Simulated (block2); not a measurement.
# A workflow on singlet CH3BF+, part 2 of 4

block2 0.5.4. The steps go on from the part before.

### 3 The energy at DMRG/ANO-RCC-MB (run 3)

block2_dmrg.py reads:

```python
import numpy as np
from pyscf import gto, scf
from pyblock2._pyscf.ao2mo import integrals as itg
from pyblock2.driver.core import DMRGDriver, SymmetryTypes

mol = gto.M(atom="""
C     -0.57390982     0.58675996    -0.32824543
B      0.54310729    -2.01747161     0.44503050
F      2.80926686    -2.32228443     1.39707452
H     -2.31207991     0.93673724     0.73604833
H      0.74304031     2.15164217    -0.01814137
H     -1.12986725     0.54405215    -2.31907190
""", basis="ano-rcc-mb", unit="bohr", charge=1, verbose=3)
print("nao = %d" % (mol.nao))
mf = scf.RHF(mol)
mf.conv_tol = 1e-10
mf.max_cycle = 200
mf.kernel()
if not mf.converged:
    mf = mf.newton().run(mf.mo_coeff, mf.mo_occ)
print("E(SCF) = %.10f" % (mf.e_tot))
ncas, n_elec, spin, ecore, h1e, g2e, orb_sym = itg.get_rhf_integrals(mf, ncore=3, ncas=15, pg_symm=False, g2e_symm=1)
dmrg = DMRGDriver(scratch="./tmp", symm_type=SymmetryTypes.SU2, stack_mem=1500 << 20, n_threads=1)
# orbital ordering
idx = dmrg.orbital_reordering(h1e, g2e, method="fiedler")
print("orbital order:", idx.tolist())
h1e = h1e[np.ix_(idx, idx)]
g2e = g2e[np.ix_(idx, idx, idx, idx)]
orb_sym = np.array(orb_sym)[idx]
dmrg.initialize_system(n_sites=ncas, n_elec=n_elec, spin=spin, orb_sym=orb_sym)
mpo = dmrg.get_qc_mpo(h1e=h1e, g2e=g2e, ecore=ecore, iprint=1)
psi = dmrg.get_random_mps(tag="GS", bond_dim=10, nroots=1)
bond_dims = [10] * 3 + [20] * 4
noises = [0.0001] * 3 + [1e-05] * 4 + [0]
thrds = [1e-07] * 7
e = dmrg.dmrg(mpo, psi, n_sweeps=13, tol=1e-06, bond_dims=bond_dims, noises=noises, thrds=thrds, iprint=2)
ms, dws, es = dmrg.get_dmrg_results()
print("discarded weight = %.3e" % (dws[-1]))
print("total energy = %.10f" % (e))
dm1 = dmrg.get_1pdm(psi)
print("natural occupations =", np.round(np.linalg.eigvalsh(dm1)[::-1], 5).tolist())
c_act = mf.mo_coeff[:, 3:18][:, idx]
dm_ao = c_act @ dm1 @ c_act.T + 2 * mf.mo_coeff[:, :3] @ mf.mo_coeff[:, :3].T
print("dipole / D =", np.round(scf.hf.dip_moment(mol, dm_ao, verbose=0), 4).tolist())
print(f"max block entropy = {max(dmrg.get_bipartite_entanglement(psi)):.4f}")
```

Started as:

```sh
$ python block2_dmrg.py
```

Standard output:

```text
nao = 18
converged SCF energy = -163.256663998316
E(SCF) = -163.2566639983
orbital order: [12, 13, 6, 1, 11, 14, 7, 5, 8, 10, 9, 2, 3, 0, 4]
integral symmetrize error =  0.0
integral cutoff error =  0.0
mpo terms =      28947

Build MPO | Nsites =    15 | Nterms =      28947 | Algorithm = FastBIP | Cutoff = 1.00e-20
 Site =     0 /    15 .. Mmpo =    14 DW = 0.00e+00 NNZ =       14 SPT = 0.0000 Tmvc = 0.002 T = 0.006
 Site =     1 /    15 .. Mmpo =    50 DW = 0.00e+00 NNZ =       56 SPT = 0.9200 Tmvc = 0.002 T = 0.008
 Site =     2 /    15 .. Mmpo =    74 DW = 0.00e+00 NNZ =      833 SPT = 0.7749 Tmvc = 0.003 T = 0.011
 Site =     3 /    15 .. Mmpo =   104 DW = 0.00e+00 NNZ =      954 SPT = 0.8760 Tmvc = 0.003 T = 0.012
 Site =     4 /    15 .. Mmpo =   142 DW = 0.00e+00 NNZ =     1422 SPT = 0.9037 Tmvc = 0.003 T = 0.014
 Site =     5 /    15 .. Mmpo =   188 DW = 0.00e+00 NNZ =     1916 SPT = 0.9282 Tmvc = 0.004 T = 0.015
 Site =     6 /    15 .. Mmpo =   242 DW = 0.00e+00 NNZ =     2397 SPT = 0.9473 Tmvc = 0.004 T = 0.016
 Site =     7 /    15 .. Mmpo =   242 DW = 0.00e+00 NNZ =    12796 SPT = 0.7815 Tmvc = 0.004 T = 0.029
 Site =     8 /    15 .. Mmpo =   188 DW = 0.00e+00 NNZ =     2394 SPT = 0.9474 Tmvc = 0.002 T = 0.009
 Site =     9 /    15 .. Mmpo =   142 DW = 0.00e+00 NNZ =     1914 SPT = 0.9283 Tmvc = 0.001 T = 0.007
 Site =    10 /    15 .. Mmpo =   104 DW = 0.00e+00 NNZ =     1422 SPT = 0.9037 Tmvc = 0.001 T = 0.005
 Site =    11 /    15 .. Mmpo =    74 DW = 0.00e+00 NNZ =      955 SPT = 0.8759 Tmvc = 0.001 T = 0.003
 Site =    12 /    15 .. Mmpo =    50 DW = 0.00e+00 NNZ =      832 SPT = 0.7751 Tmvc = 0.000 T = 0.003
 Site =    13 /    15 .. Mmpo =    14 DW = 0.00e+00 NNZ =       56 SPT = 0.9200 Tmvc = 0.000 T = 0.000
 Site =    14 /    15 .. Mmpo =     1 DW = 0.00e+00 NNZ =       14 SPT = 0.0000 Tmvc = 0.000 T = 0.000
Ttotal =      0.139 Tmvc-total = 0.030 MPO bond dimension =   242 MaxDW = 0.00e+00
NNZ =        27975 SIZE =       256704 SPT = 0.8910

Rank =     0 Ttotal =      0.141 MPO method = FastBipartite bond dimension =     242 NNZ =        27975 SIZE =       256704 SPT = 0.8910
Environment initialization | Nsites =    15 | Center =     0
 INIT-R <-- Site =   12 ..  Bmem =   200 B Rmem =   200 B T = 0.00
 INIT-R <-- Site =   11 ..  Bmem = 5.56 KB Rmem = 5.56 KB T = 0.00
 INIT-R <-- Site =   10 ..  Bmem = 93.7 KB Rmem = 12.9 KB T = 0.01
 INIT-R <-- Site =    9 ..  Bmem =  204 KB Rmem = 24.2 KB T = 0.01
 INIT-R <-- Site =    8 ..  Bmem =  417 KB Rmem = 35.6 KB T = 0.02
 INIT-R <-- Site =    7 ..  Bmem =  628 KB Rmem = 70.9 KB T = 0.03
 INIT-R <-- Site =    6 ..  Bmem = 1.23 MB Rmem = 93.7 KB T = 0.06
 INIT-R <-- Site =    5 ..  Bmem = 1.30 MB Rmem =  114 KB T = 0.30
 INIT-R <-- Site =    4 ..  Bmem = 1.23 MB Rmem =  111 KB T = 0.09
 INIT-R <-- Site =    3 ..  Bmem = 1.18 MB Rmem =  103 KB T = 0.09
 INIT-R <-- Site =    2 ..  Bmem = 1.07 MB Rmem = 90.3 KB T = 0.10
 INIT-R <-- Site =    1 ..  Bmem =  950 KB Rmem = 76.5 KB T = 0.09
 INIT-R <-- Site =    0 ..  Bmem =  667 KB Rmem = 52.7 KB T = 0.10
Time init sweep =        0.905 | MaxBmem = 1.30 MB | MaxRmem =  114 KB
 | Tread = 0.000 | Twrite = 0.004 | Tfpread = 0.000 | Tfpwrite = 0.002 | data = 790 KB | cpsd = 655 KB | Tasync = 0.000

[... 4 lines left out ...]
 --> Site =    3-   4 .. Mmps =   10 Ndav =  17 E =   -159.6370986928 Error = 3.91e-05 FLOPS = 3.21e+08 Tdav = 0.01 T = 0.10
[... 4 lines left out ...]
 --> Site =    8-   9 .. Mmps =   10 Ndav =  17 E =   -162.4712018148 Error = 6.81e-05 FLOPS = 2.92e+08 Tdav = 0.01 T = 0.06
[... 4 lines left out ...]
 --> Site =   13-  14 .. Mmps =   10 Ndav =   1 E =   -162.9106472249 Error = 2.08e-12 FLOPS = 2.39e+07 Tdav = 0.00 T = 0.00
[... 13 lines left out ...]
 <-- Site =    9-  10 .. Mmps =   10 Ndav =   5 E =   -162.9141226484 Error = 8.17e-05 FLOPS = 4.28e+08 Tdav = 0.00 T = 0.02
[... 4 lines left out ...]
 <-- Site =    4-   5 .. Mmps =   10 Ndav =   5 E =   -163.0710998173 Error = 3.63e-04 FLOPS = 4.50e+08 Tdav = 0.00 T = 0.03
[... 13 lines left out ...]
 --> Site =    0-   1 .. Mmps =    3 Ndav =   1 E =   -163.0900853224 Error = 0.00e+00 FLOPS = 2.29e+07 Tdav = 0.00 T = 0.00
[... 4 lines left out ...]
 --> Site =    5-   6 .. Mmps =   10 Ndav =   5 E =   -163.1013502657 Error = 1.40e-03 FLOPS = 3.06e+08 Tdav = 0.00 T = 0.04
[... 4 lines left out ...]
 --> Site =   10-  11 .. Mmps =   10 Ndav =   5 E =   -163.1017954659 Error = 1.61e-04 FLOPS = 5.06e+08 Tdav = 0.00 T = 0.02
[... 13 lines left out ...]
 <-- Site =   12-  13 .. Mmps =    9 Ndav =   1 E =   -163.1020231021 Error = 0.00e+00 FLOPS = 7.31e+07 Tdav = 0.00 T = 0.01
[... 4 lines left out ...]
 <-- Site =    7-   8 .. Mmps =   20 Ndav =   5 E =   -163.1114636498 Error = 8.72e-05 FLOPS = 6.68e+08 Tdav = 0.01 T = 0.10
[... 4 lines left out ...]
 <-- Site =    2-   3 .. Mmps =   20 Ndav =   4 E =   -163.1256060307 Error = 1.54e-06 FLOPS = 6.84e+08 Tdav = 0.00 T = 0.02
[... 13 lines left out ...]
 --> Site =    2-   3 .. Mmps =   20 Ndav =   2 E =   -163.1256120344 Error = 1.34e-06 FLOPS = 6.45e+08 Tdav = 0.00 T = 0.02
[... 4 lines left out ...]
 --> Site =    7-   8 .. Mmps =   20 Ndav =   5 E =   -163.1287500111 Error = 2.27e-04 FLOPS = 1.07e+09 Tdav = 0.01 T = 0.16
[... 4 lines left out ...]
 --> Site =   12-  13 .. Mmps =   20 Ndav =   1 E =   -163.1305428878 Error = 8.35e-09 FLOPS = 2.47e+08 Tdav = 0.00 T = 0.01
[... 13 lines left out ...]
 <-- Site =   10-  11 .. Mmps =   20 Ndav =   5 E =   -163.1307432700 Error = 6.38e-05 FLOPS = 1.19e+09 Tdav = 0.00 T = 0.03
[... 4 lines left out ...]
 <-- Site =    5-   6 .. Mmps =   20 Ndav =   5 E =   -163.1322054521 Error = 5.57e-04 FLOPS = 1.01e+09 Tdav = 0.01 T = 0.06
[... 4 lines left out ...]
 <-- Site =    0-   1 .. Mmps =   18 Ndav =   1 E =   -163.1310586309 Error = 1.28e-22 FLOPS = 5.82e+07 Tdav = 0.00 T = 0.01
[... 13 lines left out ...]
 --> Site =    4-   5 .. Mmps =   20 Ndav =   5 E =   -163.1316776239 Error = 2.50e-04 FLOPS = 1.01e+09 Tdav = 0.01 T = 0.05
[... 4 lines left out ...]
 --> Site =    9-  10 .. Mmps =   20 Ndav =   5 E =   -163.1312822970 Error = 3.13e-05 FLOPS = 1.29e+09 Tdav = 0.01 T = 0.04
[... 13 lines left out ...]
 <-- Site =   13-  14 .. Mmps =    3 Ndav =   1 E =   -163.1312156440 Error = 0.00e+00 FLOPS = 7.11e+07 Tdav = 0.00 T = 0.00
[... 4 lines left out ...]
 <-- Site =    8-   9 .. Mmps =   20 Ndav =   4 E =   -163.1314090769 Error = 8.27e-05 FLOPS = 1.04e+09 Tdav = 0.01 T = 0.05
[... 4 lines left out ...]
 <-- Site =    3-   4 .. Mmps =   20 Ndav =   4 E =   -163.1315772945 Error = 9.99e-05 FLOPS = 1.11e+09 Tdav = 0.00 T = 0.04
[... 13 lines left out ...]
 --> Site =    1-   2 .. Mmps =   10 Ndav =   1 E =   -163.1312907073 Error = 0.00e+00 FLOPS = 2.02e+08 Tdav = 0.00 T = 0.01
[... 4 lines left out ...]
 --> Site =    6-   7 .. Mmps =   20 Ndav =   5 E =   -163.1320443938 Error = 2.97e-04 FLOPS = 1.04e+09 Tdav = 0.01 T = 0.14
[... 4 lines left out ...]
 --> Site =   11-  12 .. Mmps =   20 Ndav =   3 E =   -163.1314062212 Error = 9.75e-18 FLOPS = 5.89e+08 Tdav = 0.00 T = 0.02
[... 13 lines left out ...]
 <-- Site =   11-  12 .. Mmps =   19 Ndav =   1 E =   -163.1314062212 Error = 3.45e-21 FLOPS = 4.35e+08 Tdav = 0.00 T = 0.02
[... 4 lines left out ...]
 <-- Site =    6-   7 .. Mmps =   20 Ndav =   5 E =   -163.1320643775 Error = 2.98e-04 FLOPS = 1.05e+09 Tdav = 0.01 T = 0.14
[... 4 lines left out ...]
 <-- Site =    1-   2 .. Mmps =   14 Ndav =   1 E =   -163.2571213376 Error = 1.27e-20 FLOPS = 2.61e+08 Tdav = 0.00 T = 0.01
[... 13 lines left out ...]
 --> Site =    3-   4 .. Mmps =   20 Ndav =   6 E =   -163.2636329971 Error = 5.85e-06 FLOPS = 1.17e+09 Tdav = 0.01 T = 0.03
[... 4 lines left out ...]
 --> Site =    8-   9 .. Mmps =   20 Ndav =   7 E =   -163.3712106628 Error = 8.06e-05 FLOPS = 1.13e+09 Tdav = 0.01 T = 0.06
 --> Site =    9-  10 .. Mmps =   20 Ndav =   5 E =   -163.3713172864 Error = 2.26e-05 FLOPS = 1.29e+09 Tdav = 0.01 T = 0.04
 --> Site =   10-  11 .. Mmps =   20 Ndav =   7 E =   -163.3725345432 Error = 7.61e-05 FLOPS = 1.16e+09 Tdav = 0.01 T = 0.03
 --> Site =   11-  12 .. Mmps =   20 Ndav =   4 E =   -163.3723512529 Error = 1.05e-16 FLOPS = 6.21e+08 Tdav = 0.00 T = 0.02
 --> Site =   12-  13 .. Mmps =   20 Ndav =   1 E =   -163.3723512529 Error = 7.24e-20 FLOPS = 2.09e+08 Tdav = 0.00 T = 0.01
 --> Site =   13-  14 .. Mmps =    6 Ndav =   1 E =   -163.3723512529 Error = 6.84e-22 FLOPS = 7.49e+07 Tdav = 0.00 T = 0.01
[... 8 lines left out ...]
Sweep =   11 | Direction = backward | Bond dimension =   20 | Noise =  0.00e+00 | Dav threshold =  1.00e-07
 <-- Site =   13-  14 .. Mmps =    3 Ndav =   1 E =   -163.3723512529 Error = 0.00e+00 FLOPS = 6.85e+07 Tdav = 0.00 T = 0.00
 <-- Site =   12-  13 .. Mmps =    9 Ndav =   1 E =   -163.3723512529 Error = 0.00e+00 FLOPS = 2.22e+08 Tdav = 0.00 T = 0.01
 <-- Site =   11-  12 .. Mmps =   20 Ndav =   1 E =   -163.3723512529 Error = 2.58e-21 FLOPS = 4.36e+08 Tdav = 0.00 T = 0.02
 <-- Site =   10-  11 .. Mmps =   20 Ndav =   5 E =   -163.3726098564 Error = 7.89e-05 FLOPS = 1.18e+09 Tdav = 0.00 T = 0.03
 <-- Site =    9-  10 .. Mmps =   20 Ndav =   7 E =   -163.3738344537 Error = 2.15e-05 FLOPS = 1.30e+09 Tdav = 0.01 T = 0.04
 <-- Site =    8-   9 .. Mmps =   20 Ndav =   7 E =   -163.3745612953 Error = 1.04e-04 FLOPS = 1.16e+09 Tdav = 0.01 T = 0.05
 <-- Site =    7-   8 .. Mmps =   20 Ndav =   5 E =   -163.3745361342 Error = 9.73e-05 FLOPS = 1.22e+09 Tdav = 0.01 T = 0.12
 <-- Site =    6-   7 .. Mmps =   20 Ndav =   5 E =   -163.3753297196 Error = 1.00e-04 FLOPS = 1.02e+09 Tdav = 0.01 T = 0.13
 <-- Site =    5-   6 .. Mmps =   20 Ndav =   5 E =   -163.3767697485 Error = 1.80e-04 FLOPS = 1.30e+09 Tdav = 0.01 T = 0.05
 <-- Site =    4-   5 .. Mmps =   20 Ndav =   5 E =   -163.3788196309 Error = 1.91e-05 FLOPS = 1.15e+09 Tdav = 0.01 T = 0.04
 <-- Site =    3-   4 .. Mmps =   20 Ndav =   5 E =   -163.3826060140 Error = 2.94e-05 FLOPS = 1.24e+09 Tdav = 0.01 T = 0.03
 <-- Site =    2-   3 .. Mmps =   20 Ndav =   3 E =   -163.3825215183 Error = 1.11e-06 FLOPS = 7.48e+08 Tdav = 0.00 T = 0.02
 <-- Site =    1-   2 .. Mmps =   16 Ndav =   2 E =   -163.3825183864 Error = 2.28e-20 FLOPS = 3.06e+08 Tdav = 0.00 T = 0.01
 <-- Site =    0-   1 .. Mmps =    8 Ndav =   1 E =   -163.3825183864 Error = 3.72e-21 FLOPS = 5.20e+07 Tdav = 0.00 T = 0.01
Time elapsed =      7.689 | E =    -163.3826060140 | DE = -1.01e-02 | DW = 1.79588e-04
Time sweep =        0.559 | 87.9 MFLOP/SWP
 | Dmem = 119 KB (9%) | Imem = 42.8 KB (96%) | Hmem = 2.28 MB | Wmem = 5.61 KB | Pmem = 0 B
 | Tread = 0.002 | Twrite = 0.003 | Tfpread = 0.001 | Tfpwrite = 0.001 | Tmporead = 0.000
 | data = 677 KB | cpsd = 547 KB | Tasync = 0.000
 | Trot = 0.009 | Tctr = 0.001 | Tint = 0.001 | Tmid = 0.000 | Tdctr = 0.002 | Tdiag = 0.008 | Tinfo = 0.012
 | Teff = 0.431 | Tprt = 0.000 | Teig = 0.079 | Tblk = 0.530 | Tmve = 0.027 | Tdm = 0.000 | Tsplt = 0.002 | Tsvd = 0.000 | Torth = 0.000

Sweep =   12 | Direction =  forward | Bond dimension =   20 | Noise =  0.00e+00 | Dav threshold =  1.00e-07
 --> Site =    0-   1 .. Mmps =    3 Ndav =   1 E =   -163.3825183864 Error = 0.00e+00 FLOPS = 5.12e+07 Tdav = 0.00 T = 0.00
 --> Site =    1-   2 .. Mmps =   10 Ndav =   1 E =   -163.3825183864 Error = 0.00e+00 FLOPS = 2.23e+08 Tdav = 0.00 T = 0.01
 --> Site =    2-   3 .. Mmps =   20 Ndav =   2 E =   -163.3825214852 Error = 1.08e-06 FLOPS = 6.96e+08 Tdav = 0.00 T = 0.02
 --> Site =    3-   4 .. Mmps =   20 Ndav =   3 E =   -163.3826170903 Error = 2.84e-05 FLOPS = 1.13e+09 Tdav = 0.00 T = 0.03
 --> Site =    4-   5 .. Mmps =   20 Ndav =   4 E =   -163.3830071849 Error = 2.05e-05 FLOPS = 1.18e+09 Tdav = 0.00 T = 0.04
 --> Site =    5-   6 .. Mmps =   20 Ndav =   5 E =   -163.3849302806 Error = 2.11e-04 FLOPS = 1.23e+09 Tdav = 0.01 T = 0.05
 --> Site =    6-   7 .. Mmps =   20 Ndav =   5 E =   -163.3847726832 Error = 1.39e-04 FLOPS = 1.09e+09 Tdav = 0.01 T = 0.12
 --> Site =    7-   8 .. Mmps =   20 Ndav =   6 E =   -163.3850769818 Error = 1.46e-04 FLOPS = 1.22e+09 Tdav = 0.01 T = 0.12
 --> Site =    8-   9 .. Mmps =   20 Ndav =   5 E =   -163.3851152245 Error = 1.22e-04 FLOPS = 1.10e+09 Tdav = 0.01 T = 0.05
 --> Site =    9-  10 .. Mmps =   20 Ndav =   4 E =   -163.3848422483 Error = 2.04e-05 FLOPS = 1.22e+09 Tdav = 0.01 T = 0.04
 --> Site =   10-  11 .. Mmps =   20 Ndav =   6 E =   -163.3851865959 Error = 9.48e-05 FLOPS = 1.21e+09 Tdav = 0.01 T = 0.03
 --> Site =   11-  12 .. Mmps =   20 Ndav =   4 E =   -163.3849247375 Error = 9.66e-18 FLOPS = 6.16e+08 Tdav = 0.00 T = 0.02
 --> Site =   12-  13 .. Mmps =   19 Ndav =   1 E =   -163.3849247375 Error = 2.15e-20 FLOPS = 2.33e+08 Tdav = 0.00 T = 0.01
 --> Site =   13-  14 .. Mmps =    8 Ndav =   1 E =   -163.3849247375 Error = 1.62e-24 FLOPS = 6.72e+07 Tdav = 0.00 T = 0.01
Time elapsed =      8.251 | E =    -163.3851865959 | DE = -2.58e-03 | DW = 2.11199e-04
Time sweep =        0.562 | 74.2 MFLOP/SWP
 | Dmem = 116 KB (9%) | Imem = 44.7 KB (96%) | Hmem = 2.27 MB | Wmem = 5.42 KB | Pmem = 0 B
 | Tread = 0.004 | Twrite = 0.003 | Tfpread = 0.002 | Tfpwrite = 0.001 | Tmporead = 0.000
 | data = 675 KB | cpsd = 539 KB | Tasync = 0.000
 | Trot = 0.009 | Tctr = 0.001 | Tint = 0.001 | Tmid = 0.000 | Tdctr = 0.004 | Tdiag = 0.007 | Tinfo = 0.028
 | Teff = 0.428 | Tprt = 0.000 | Teig = 0.068 | Tblk = 0.516 | Tmve = 0.044 | Tdm = 0.000 | Tsplt = 0.002 | Tsvd = 0.000 | Torth = 0.000

ATTENTION: DMRG is not converged to desired tolerance of 1.000e-06
discarded weight = 2.112e-04
total energy = -163.3851865959
natural occupations = [1.99944, 1.98741, 1.98603, 1.97896, 1.97756, 1.97722, 1.9705, 1.96138, 0.04599, 0.02658, 0.02129, 0.01947, 0.01734, 0.01672, 0.01411]
dipole / D = [-0.0483, -3.6821, 0.3836]
max block entropy = 0.2924
```

Run time: 12 s. Hardware: 1 thread of Arm Neoverse N1, shared host; peak memory 0.25 GiB.

The run stopped without converging.

Run 4 isn't shown in full; the table further down has it.

[end of part 2 of 4]
